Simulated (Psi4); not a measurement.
# DLPNO-MP2/aug-cc-pCVDZ (density fitting, density fitting for correlation, pno convergence tight) run of BH5NO− (SMILES N[BH2-]O)

What is the energy change on altering one bond length of BH5NO− at DLPNO-MP2/aug-cc-pCVDZ (density fitting, density fitting for correlation, pno convergence tight)? 

Program for the calculation: Psi4 1.11.

## (1) Starting point

The species is BH5NO− (8 atoms), typed as a singlet with charge -1. SMILES: `N[BH2-]O`. Geometry: a GFN2-xTB relaxation, a rough one for these elements and not checked as a minimum.

Bond lengths: N1–B2 1.548 Å, B2–O3 1.498 Å, N1–H4 1.016 Å, N1–H5 1.017 Å, B2–H6 1.242 Å, B2–H7 1.275 Å, O3–H8 0.956 Å. Angles: N1–B2–O3 107.9°, N1–B2–H6 109.4°, N1–B2–H7 111.4°, O3–B2–H6 111.4°, O3–B2–H7 109.2°, B2–N1–H4 107.4°, B2–N1–H5 108.8°, B2–O3–H8 105.7°, H6–B2–H7 107.5°, H4–N1–H5 105.7°.

## (2) A single-point energy at DLPNO-MP2/aug-cc-pCVDZ (density fitting, density fitting for correlation, pno convergence tight)

Input file bh5no.py:

```python
import psi4

psi4.set_memory('1600 MB')
psi4.set_num_threads(1)
psi4.set_output_file('run.log', False)

m = psi4.geometry("""
-1 1
N     -1.117850     0.465510    -0.300920
B      0.325280     0.126980     0.145360
O      0.334030    -1.285100     0.646560
H     -1.460400    -0.320890    -0.845600
H     -1.085120     1.253390    -0.943850
H      0.680740     0.923170     1.029750
H      1.149540     0.234290    -0.821410
H      1.173780    -1.397350     1.090110
units angstrom
symmetry c1
""")

psi4.set_options({
    'basis': 'aug-cc-pCVDZ',
    'scf_type': 'df',
    'freeze_core': True,
    'pno_convergence': 'tight',
})

energy_value, wavefunction = psi4.energy("dlpno-mp2", molecule=m, return_wfn=True)
print(f'dlpno-mp2 energy: {energy_value:.10f} Eh')
for k, v in sorted(psi4.core.scalar_variables().items()):
    print(f'{k:45s} {v:18.10f}')
```

Command:

```bash
$ python bh5no.py
```

run.log:

```text
h
    h
    h

    -----------------------------------------------------------------------

    Memory:     1.5 GiB
    Threads:    1
                ecpint, einsums, f̶o̶r̶t̶e̶, gauxc, gcp, g̶d̶m̶a̶, geometric, g̶p̶u̶_̶d̶f̶c̶c̶,
                i̶n̶t̶e̶g̶r̶a̶t̶o̶r̶x̶x̶, i̶p̶i̶, libefp, m̶d̶i̶, m̶p̶2̶d̶, m̶r̶c̶c̶, ooo,
                o̶p̶e̶n̶f̶e̶r̶m̶i̶o̶n̶p̶s̶i̶4̶, pcmsolver, p̶s̶i̶4̶f̶o̶c̶k̶c̶i̶, p̶s̶i̶x̶a̶s̶,
                p̶y̶e̶i̶n̶s̶u̶m̶s̶, r̶e̶s̶p̶, s̶i̶m̶i̶n̶t̶, s̶n̶s̶m̶p̶2̶,
                v̶2̶r̶d̶m̶_̶c̶a̶s̶s̶c̶f̶

   => Loading Basis Set <=

    Name: AUG-CC-PCVDZ
    Role: ORBITAL
    Keyword: BASIS

         ---------------------------------------------------------
                                   SCF
                              RHF Reference
                        1 Threads,   1525 MiB Core
         ---------------------------------------------------------

[... 102 lines left out ...]
   @DF-RHF iter   1:  -156.70485193924014   -8.83378e-01   5.77103e-03 DIIS/ADIIS
[... 4 lines left out ...]
   @DF-RHF iter   6:  -156.96436703596967   -1.49554e-05   1.01004e-05 DIIS
[... 4 lines left out ...]
   @DF-RHF iter  11:  -156.96436883792836   -9.29958e-11   1.52949e-08 DIIS
[... 34 lines left out ...]
    Nuclear Repulsion Energy =             71.0101663578538052
[... 18 lines left out ...]
 Dipole Y            :         -1.9516373            1.4893718           -0.4622655
[... 42 lines left out ...]
    @Boys    1   5.5113957892544491E+01   2.443261E+00
[... 28 lines left out ...]
    Screened LMO pair energy =  0.000000000000
[... 18 lines left out ...]
    Coefficient sparsity in AO -> LMO transform:   0.00 %
    Coefficient sparsity in AO -> PAO transform:   0.00 %
    Coefficient sparsity in combined transforms:   0.00 %

    Storing transformed LMO/PAO integrals in sparse format.
    Required memory: 0.007 GiB (0.00 % reduction from dense format)

  ==> Transforming 3-Index Integrals to LMO/PAO basis <==

  ==> Forming Pair Natural Orbitals <==

    Natural Orbitals per Local MO pair:
      Avg:  69 NOs
      Min:  49 NOs
      Max:  85 NOs

    PNO truncation energy = -0.000006134980

  ==> Local MP2 <==

    E_CONVERGENCE = 1.00e-06
    R_CONVERGENCE = 1.00e-06

                     Corr. Energy    Delta E     Max R
  @LMP2 iter   0:  -0.518340474150 -5.183e-01  4.108e-04
  @LMP2 iter   1:  -0.524292354606 -5.952e-03  1.446e-04
  @LMP2 iter   2:  -0.524536692922 -2.443e-04  2.633e-05
  @LMP2 iter   3:  -0.524555333479 -1.864e-05  6.714e-06
  @LMP2 iter   4:  -0.524556068952 -7.355e-07  9.483e-07

  Total DLPNO-MP2 Correlation Energy:  -0.524562203933
    MP2 Correlation Energy:            -0.524556068952
    LMO Truncation Correction:          0.000000000000
    PNO Truncation Correction:         -0.000006134980

	total time  =          1 seconds =       0.02 minutes
```

Standard output:

```text
dlpno-mp2 energy: -157.4889310419 Eh
CURRENT CORRELATION ENERGY                         -0.5245622039
CURRENT ENERGY                                   -157.4889310419
CURRENT REFERENCE ENERGY                         -156.9643688379
CUSTOM SCS-MP2 CORRELATION ENERGY                  -0.5175920111
CUSTOM SCS-MP2 TOTAL ENERGY                      -157.4819608491
DD SOLVATION ENERGY                                 0.0000000000
HF KINETIC ENERGY                                 156.7689099315
HF POTENTIAL ENERGY                              -313.7332787694
HF TOTAL ENERGY                                  -156.9643688379
HF VIRIAL RATIO                                     2.0012467964
MP2 CORRELATION ENERGY                             -0.5245622039
MP2 DOUBLES ENERGY                                 -0.5245622039
MP2 OPPOSITE-SPIN CORRELATION ENERGY               -0.3954665164
MP2 SAME-SPIN CORRELATION ENERGY                   -0.1290965744
MP2 SINGLES ENERGY                                  0.0000000000
MP2 TOTAL ENERGY                                 -157.4889310419
NUCLEAR REPULSION ENERGY                           71.0101663579
ONE-ELECTRON ENERGY                              -360.9651976062
PCM POLARIZATION ENERGY                             0.0000000000
PE ENERGY                                           0.0000000000
SCF ITERATION ENERGY                             -156.9643688379
SCF ITERATIONS                                     12.0000000000
SCF TOTAL ENERGY                                 -156.9643688379
SCS-MP2 CORRELATION ENERGY                         -0.5175920111
SCS-MP2 TOTAL ENERGY                             -157.4819608491
TWO-ELECTRON ENERGY                               132.9906624104
```

It took 3.9 s on 1 thread of Intel Xeon Platinum 8559C (Emerald Rapids), shared host; peak memory 0.32 GiB.

## (3) The distorted shape

Input file run.py:

```python
import psi4

psi4.set_memory('1600 MB')
psi4.set_num_threads(1)
psi4.set_output_file('run.log', False)

molecule = psi4.geometry("""
-1 1
N
B 1 1.548029
O 2 1.498415 1 107.93617
H 1 1.016091 2 107.43173 3 -45.1346
H 1 1.01744 4 105.74947 2 116.02102
H 2 1.24194 3 111.36372 1 120.08118
H 2 3.1874 6 107.51593 3 -119.61028
H 3 0.956304 2 105.7169 6 -47.55194
symmetry c1
""")

psi4.set_options({
    'basis': 'aug-cc-pCVDZ',
    'scf_type': 'df',
    'freeze_core': True,
    'pno_convergence': 'tight',
})

energy_value = psi4.energy("dlpno-mp2", molecule=molecule)
print('E =', round(energy_value, 9))
for k, v in sorted(psi4.core.scalar_variables().items()):
    print(f'{k:45s} {v:18.10f}')
```

Command:

```bash
$ python run.py
```

run.log:

```text
h
    h
    h

    -----------------------------------------------------------------------

    Memory:     1.5 GiB
    Threads:    1
                ecpint, einsums, f̶o̶r̶t̶e̶, gauxc, gcp, g̶d̶m̶a̶, geometric, g̶p̶u̶_̶d̶f̶c̶c̶,
                i̶n̶t̶e̶g̶r̶a̶t̶o̶r̶x̶x̶, i̶p̶i̶, libefp, m̶d̶i̶, m̶p̶2̶d̶, m̶r̶c̶c̶, ooo,
                o̶p̶e̶n̶f̶e̶r̶m̶i̶o̶n̶p̶s̶i̶4̶, pcmsolver, p̶s̶i̶4̶f̶o̶c̶k̶c̶i̶, p̶s̶i̶x̶a̶s̶,
                p̶y̶e̶i̶n̶s̶u̶m̶s̶, r̶e̶s̶p̶, s̶i̶m̶i̶n̶t̶, s̶n̶s̶m̶p̶2̶,
                v̶2̶r̶d̶m̶_̶c̶a̶s̶s̶c̶f̶

   => Loading Basis Set <=

    Name: AUG-CC-PCVDZ
    Role: ORBITAL
    Keyword: BASIS

         ---------------------------------------------------------
                                   SCF
                              RHF Reference
                        1 Threads,   1525 MiB Core
         ---------------------------------------------------------

[... 102 lines left out ...]
   @DF-RHF iter   1:  -156.67013910139207   -1.12914e+00   5.20271e-03 ADIIS/DIIS
[... 4 lines left out ...]
   @DF-RHF iter   6:  -156.88377322156680   -8.86767e-05   1.93617e-05 DIIS
[... 4 lines left out ...]
   @DF-RHF iter  11:  -156.88378964812472   -2.41187e-10   2.18422e-08 DIIS
[... 34 lines left out ...]
    Nuclear Repulsion Energy =             67.9605783224392468
[... 18 lines left out ...]
 Dipole Y            :         -5.2768572            2.6220401           -2.6548171
[... 42 lines left out ...]
    @Boys    1   9.2487556353332963E+01   4.867450E-01
[... 28 lines left out ...]
    Screened LMO pair energy =  0.000000000000
[... 18 lines left out ...]
    Coefficient sparsity in AO -> LMO transform:   0.00 %
    Coefficient sparsity in AO -> PAO transform:   0.00 %
    Coefficient sparsity in combined transforms:   0.00 %

    Storing transformed LMO/PAO integrals in sparse format.
    Required memory: 0.007 GiB (0.00 % reduction from dense format)

  ==> Transforming 3-Index Integrals to LMO/PAO basis <==

  ==> Forming Pair Natural Orbitals <==

    Natural Orbitals per Local MO pair:
      Avg:  67 NOs
      Min:  47 NOs
      Max:  79 NOs

    PNO truncation energy = -0.000006516569

  ==> Local MP2 <==

    E_CONVERGENCE = 1.00e-06
    R_CONVERGENCE = 1.00e-06

                     Corr. Energy    Delta E     Max R
  @LMP2 iter   0:  -0.510877817803 -5.109e-01  4.273e-04
  @LMP2 iter   1:  -0.516691027979 -5.813e-03  1.459e-04
  @LMP2 iter   2:  -0.516928129060 -2.371e-04  2.644e-05
  @LMP2 iter   3:  -0.516945401455 -1.727e-05  6.688e-06
  @LMP2 iter   4:  -0.516946002328 -6.009e-07  9.797e-07

  Total DLPNO-MP2 Correlation Energy:  -0.516952518897
    MP2 Correlation Energy:            -0.516946002328
    LMO Truncation Correction:          0.000000000000
    PNO Truncation Correction:         -0.000006516569

	total time  =          1 seconds =       0.02 minutes
```

Standard output:

```text
E = -157.400742167
CURRENT CORRELATION ENERGY                         -0.5169525189
CURRENT ENERGY                                   -157.4007421670
CURRENT REFERENCE ENERGY                         -156.8837896481
CUSTOM SCS-MP2 CORRELATION ENERGY                  -0.5129214939
CUSTOM SCS-MP2 TOTAL ENERGY                      -157.3967111420
DD SOLVATION ENERGY                                 0.0000000000
HF KINETIC ENERGY                                 156.2801380206
HF POTENTIAL ENERGY                              -313.1639276688
HF TOTAL ENERGY                                  -156.8837896481
HF VIRIAL RATIO                                     2.0038626254
MP2 CORRELATION ENERGY                             -0.5169525189
MP2 DOUBLES ENERGY                                 -0.5169525189
MP2 OPPOSITE-SPIN CORRELATION ENERGY               -0.3930042548
MP2 SAME-SPIN CORRELATION ENERGY                   -0.1239491644
MP2 SINGLES ENERGY                                  0.0000000000
MP2 TOTAL ENERGY                                 -157.4007421670
NUCLEAR REPULSION ENERGY                           67.9605783224
ONE-ELECTRON ENERGY                              -352.4341344903
PCM POLARIZATION ENERGY                             0.0000000000
PE ENERGY                                           0.0000000000
SCF ITERATION ENERGY                             -156.8837896481
SCF ITERATIONS                                     12.0000000000
SCF TOTAL ENERGY                                 -156.8837896481
SCS-MP2 CORRELATION ENERGY                         -0.5129214939
SCS-MP2 TOTAL ENERGY                             -157.3967111420
TWO-ELECTRON ENERGY                               127.5897665198
```

It took 3.6 s on 1 thread of Intel Xeon Platinum 8559C (Emerald Rapids), shared host; peak memory 0.31 GiB.

## (4) Outcome

Level: DLPNO-MP2/aug-cc-pCVDZ (density fitting, density fitting for correlation, pno convergence tight), 3 core orbitals frozen.

```
                                                         quantity          value
                                        first shape: total energy  -157.48893 Eh
                 first shape: HOMO energy (Hartree–Fock orbitals)       -3.55 eV
                 first shape: LUMO energy (Hartree–Fock orbitals)        4.05 eV
               first shape: HOMO–LUMO gap (Hartree–Fock orbitals)        7.59 eV
         first shape: correlation energy (3 core orbitals frozen)     -524.6 mEh
                                    distorted shape: total energy  -157.40074 Eh
             distorted shape: HOMO energy (Hartree–Fock orbitals)       -2.01 eV
             distorted shape: LUMO energy (Hartree–Fock orbitals)        3.77 eV
           distorted shape: HOMO–LUMO gap (Hartree–Fock orbitals)        5.78 eV
     distorted shape: correlation energy (3 core orbitals frozen)     -517.0 mEh
energy change with the B2–H7 bond stretched from 1.275 to 3.187 Å       2.400 eV
```

**Reading.** With the B2–H7 bond stretched from 1.275 to 3.187 Å the energy rises by 2.40 eV (232 kJ/mol). The first shape isn't relaxed at this level, so the change isn't measured from a minimum. 
